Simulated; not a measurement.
# C3H7N: rigid torsion scan in Python

Wanted for C3H7N: a rigid torsion scan.

Program: an electronic-structure code through its Python package. Level of theory: CAM-B3LYP/def2-SVP. These are calculated values, not measurements.

## 1. The structure

Bond lengths: C1–C2 1.456 Å, C2–C3 1.489 Å, C3–N4 1.272 Å, C1–H5 1.134 Å, C1–H6 1.146 Å, C1–H7 1.116 Å, C2–H8 1.050 Å, C2–H9 1.140 Å, C3–H10 1.127 Å, N4–H11 1.110 Å. Angles (14 of 16 angles, heavy atoms first): C1–C2–C3 108.2°, C2–C3–N4 127.8°, C1–C2–H8 112.2°, C1–C2–H9 109.4°, C3–C2–H8 109.3°, C3–C2–H9 109.8°, C2–C1–H5 113.5°, C2–C1–H6 112.5°, C2–C1–H7 114.6°, C2–C3–H10 116.3°, N4–C3–H10 115.6°, C3–N4–H11 105.5°, H8–C2–H9 108.0°, H5–C1–H6 104.2°.

The script holds or builds the structure itself.

## 2. The script

torsion_c3h7n.py reads:

```python
"""Rigid torsion scan of C3H7N."""

from dataclasses import dataclass
import logging
import sys

import dft as az
from ase import Atoms

logging.basicConfig(stream=sys.stdout, format="%(levelname)s %(message)s")
logger = logging.getLogger("dft_job")
logger.setLevel(logging.INFO)


@dataclass(frozen=True)
class Options:
    basis: str = "def2-SVP"
    functional: str = "cam_b3lyp"
    fmax: float = 0.02


opts = Options()

atoms = Atoms(["C", "C", "C", "N", "H", "H", "H", "H", "H", "H", "H"], positions=[
    (-0.6446, 1.089, -0.0277),
    (-0.0754, -0.0947, 0.601),
    (0.9436, -0.6669, -0.3218),
    (0.9223, -1.7982, -0.9033),
    (-1.174, 0.87, -1.006),
    (-1.4466, 1.5875, 0.6211),
    (0.0917, 1.8984, -0.2447),
    (-0.8031, -0.8226, 0.8081),
    (0.4173, 0.2002, 1.5859),
    (1.8898, -0.0693, -0.4539),
    (-0.0558, -2.2504, -0.6382),
])

# start the scan from a relaxed geometry
first = (
    az.Crystal.molecule_from_ase(atoms).calculation()
    .basis(gaussian=opts.basis)
    .functional(opts.functional)
    .scf(lower_state_search="light")
    .relax(force_tolerance=opts.fmax, max_steps=80)
)
atoms.positions = first.run().report["positions_ang"]

start = atoms.get_dihedral(0, 1, 2, 3)
energies = {}
for turn in range(0, 360, 40):
    turned = atoms.copy()
    turned.set_dihedral(0, 1, 2, 3, start + turn, indices=[2, 3, 9, 10])
    model = (
        az.Crystal.molecule_from_ase(turned).calculation()
        .basis(gaussian=opts.basis)
        .functional(opts.functional)
        .scf(lower_state_search="light")
    )
    energies[round((start + turn) % 360)] = model.run().report["free_energy_ev"]
floor = min(energies.values())
logger.info("dihedral C0-C1-C2-N3 (deg)   E - E(min) (kJ/mol)")
for angle, e in sorted(energies.items()):
    logger.info(f"{angle:8d} {96.485332 * (e - floor):14.3f}  " + "#" * int(30 * (e - floor) / max(max(energies.values()) - floor, 1e-9)))
```

## 3. The calls as engine input

The engine receives this input (first run):

```yaml
crystal:
  periodic: [false, false, false]
  atoms:
    - { symbol: C, position_ang: [-0.6446, 1.089, -0.0277] }
    - { symbol: C, position_ang: [-0.0754, -0.0947, 0.601] }
    - { symbol: C, position_ang: [0.9436, -0.6669, -0.3218] }
    - { symbol: "N", position_ang: [0.9223, -1.7982, -0.9033] }
    - { symbol: H, position_ang: [-1.174, 0.87, -1.006] }
    - { symbol: H, position_ang: [-1.4466, 1.5875, 0.6211] }
    - { symbol: H, position_ang: [0.0917, 1.8984, -0.2447] }
    - { symbol: H, position_ang: [-0.8031, -0.8226, 0.8081] }
    - { symbol: H, position_ang: [0.4173, 0.2002, 1.5859] }
    - { symbol: H, position_ang: [1.8898, -0.0693, -0.4539] }
    - { symbol: H, position_ang: [-0.0558, -2.2504, -0.6382] }
basis:
  gaussian:
    orbitals: def2-SVP
hamiltonian:
  xc: cam_b3lyp
scf:
  lower_state_search: light
relax:
  f_tol: 0.02
  max_steps: 80
```

## 4. The run

The run is started by

```bash
$ python torsion_c3h7n.py
```

The log of the run:

```text
INFO dihedral C0-C1-C2-N3 (deg)   E - E(min) (kJ/mol)
INFO       36          6.391  ########################
INFO       76          7.718  #############################
INFO      116          2.427  #########
INFO      156          5.149  ###################
INFO      196          5.601  #####################
INFO      236          1.580  #####
INFO      276          6.646  #########################
INFO      316          7.919  ##############################
INFO      356          0.000
```

Wall time 1.8 min (1 thread of Arm Neoverse N1, shared host); peak memory 0.28 GiB.

Lines on the test bed's own set-up are left out of the output.

## 5. Path of the relaxation of run 0

Step by step:

| step | E - E(step 1) (eV) | largest force component (eV/Å) |
| --- | --- | --- |
| 1 | 0.0000 | 3.0069 |
| 2 | -0.2654 | 1.6883 |
| 3 | -0.3638 | 0.8574 |
| 4 | -0.3057 | 2.1607 |
| 5 | -0.3928 | 0.1017 |
| 6 | -0.3945 | 0.1255 |
| 7 | -0.3963 | 0.0572 |
| 8 | -0.3958 | 0.1101 |
| 9 | -0.3967 | 0.0428 |
| 10 | -0.3969 | 0.0586 |
| 11 | -0.3970 | 0.0395 |
| 12 | -0.3970 | 0.0024 |

Step 1 is the start. Steps 4, 8 were tried and not accepted.

Before: Bond lengths: C1–C2 1.456 Å, C2–C3 1.489 Å, C3–N4 1.272 Å, C1–H5 1.134 Å, C1–H6 1.146 Å, C1–H7 1.116 Å, C2–H8 1.050 Å, C2–H9 1.140 Å, C3–H10 1.127 Å, N4–H11 1.110 Å. Angles (14 of 16 angles, heavy atoms first): C1–C2–C3 108.2°, C2–C3–N4 127.8°, C1–C2–H8 112.2°, C1–C2–H9 109.4°, C3–C2–H8 109.3°, C3–C2–H9 109.8°, C2–C1–H5 113.5°, C2–C1–H6 112.5°, C2–C1–H7 114.6°, C2–C3–H10 116.3°, N4–C3–H10 115.6°, C3–N4–H11 105.5°, H8–C2–H9 108.0°, H5–C1–H6 104.2°.

After: Bond lengths: C1–C2 1.528 Å, C2–C3 1.505 Å, C3–N4 1.264 Å, C1–H5 1.100 Å, C1–H6 1.099 Å, C1–H7 1.101 Å, C2–H8 1.103 Å, C2–H9 1.104 Å, C3–H10 1.106 Å, N4–H11 1.028 Å. Angles (14 of 16 angles, heavy atoms first): C1–C2–C3 112.6°, C2–C3–N4 128.1°, C1–C2–H8 110.8°, C1–C2–H9 109.2°, C3–C2–H8 109.2°, C3–C2–H9 108.0°, C2–C1–H5 111.2°, C2–C1–H6 111.1°, C2–C1–H7 111.2°, C2–C3–H10 114.9°, N4–C3–H10 117.0°, C3–N4–H11 110.2°, H8–C2–H9 106.8°, H5–C1–H6 107.9°.

Run 0 is this relaxation; the runs after it count from 1.

## 6. What each run gave

One row for each of the 9 runs:

| run | turn (°) | energy from run 4 (eV) | SCF cycles | CPU time (s) |
| --- | --- | --- | --- | --- |
| 1 | 0 | 0.0164 | 17 | 3.6 |
| 2 | 40 | 0.0689 | 17 | 3.6 |
| 3 | 80 | 0.0821 | 17 | 3.6 |
| 4 | 120 | 0.0000 | 17 | 3.6 |
| 5 | 160 | 0.0662 | 17 | 3.6 |
| 6 | 200 | 0.0800 | 17 | 3.6 |
| 7 | 240 | 0.0252 | 17 | 3.6 |
| 8 | 280 | 0.0534 | 18 | 3.6 |
| 9 | 320 | 0.0581 | 18 | 3.6 |

## 7. What came out

| quantity | value |
| --- | --- |
| runs compared | 9 |
| range of energy | 0.082 eV |
| lowest point, turn (°) | 120 |

In words: The lowest point lies at a turn of 120°, the highest 0.082 eV (7.9 kJ/mol) above it at 80°. The grid can miss the true lowest and highest points, and the rest of the molecule is held rigid. Run 0: The relaxation took 9 moves; the largest shift is 0.276 Å, of atom 11 (H). The scan is rigid and the energies are electronic, in a modest basis. With rigid groups the curve can differ much from the relaxed path, the start wasn't checked as a minimum of this torsion, and equivalent turns needn't return to the same energy.
